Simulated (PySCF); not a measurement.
A run for PySCF: R-BP86/6-31G* on BH, a point of a bond scan (R = 2.836 Å).

```python
from pyscf import gto, scf, dft, mp
from pyscf.data.elements import chemcore

mol = gto.M(
    atom='''
    B    -0.00000000   -0.00000000   -0.20550988
    H     0.00000000    0.00000000    2.63052646
    ''',
    basis='6-31g*',
    cart=True,
    charge=0, spin=0, verbose=3, max_memory=1800)
mf = dft.RKS(mol, xc='b88,p86')
mf.conv_tol = 1e-8
mf.max_cycle = 100
mf.kernel()
if not mf.converged:
    mf = mf.newton().run(mf.mo_coeff, mf.mo_occ)
```

### Question
What total energy does the run end on?

### Answer
-25.1501 hartree.
